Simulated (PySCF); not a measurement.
# Continuum solvent and chemical shifts

Structure with atom numbers: `[N:1]#[C:2][CH2:3][C:4]([NH2:5])=[S:6]`; H(Xn) means a hydrogen on atom n. Ha(N5) is cis to the C=O or C=S heteroatom; Hb(N5) is trans to the C=O or C=S heteroatom.

GIAO PBE0/pcSseg-1 in PySCF 2.14 on one PBE0-D3(BJ)/def2-SVP conformer, non-relativistic, equivalent nuclei averaged. Solvents enter as an IEF-PCM continuum (tetrahydrofuran with ε = 7.4, acetone with ε = 20.5) around the gas-phase geometry. Shifts are referred to TMS, CS2 computed in the same medium.

Gas phase, δ in ppm: C4 196.0, C2 120.2, C3 32.8, S6 310.5, Hb(N5) 7.04, Ha(N5) 6.44, H(C3) 3.46. Dipole moment 0.96 D.

**Question.** How does each δ change in the continuum?

**Answer.** 
```
 atoms                            environment  Δδ, tetrahydrofuran  Δδ, acetone
    C4                    thiocarbonyl carbon                 +4.6         +5.3
    C2                         nitrile carbon                 +4.2         +4.9
    C3                 sp3 CH2 α to a nitrile                 +1.5         +1.7
    S6                          thione sulfur                -92.1       -106.8
Hb(N5)  hydrogen on a thioamide-type nitrogen                +0.57        +0.67
Ha(N5)  hydrogen on a thioamide-type nitrogen                +0.70        +0.80
 H(C3)  hydrogen on an sp3 CH2 α to a nitrile                +0.25        +0.29
```

Changes are relative to the gas phase. The dipole moment becomes 1.48 D in tetrahydrofuran, 1.59 D in acetone.

**Question.** Which nuclei move most (in ppm), and what does the model miss?

**Answer.** S6 (thione sulfur, -106.8 ppm) in acetone. A continuum only polarises the solute; specific hydrogen bonds, the anisotropy of aromatic solvents and changes of geometry or conformer are outside it.

Timing: 3 timed runs behind this (PBE0/pcSseg-1 NMR shielding; inputs of 10 atoms) took 17 to 30 s of wall time each, on one thread (processor not recorded).
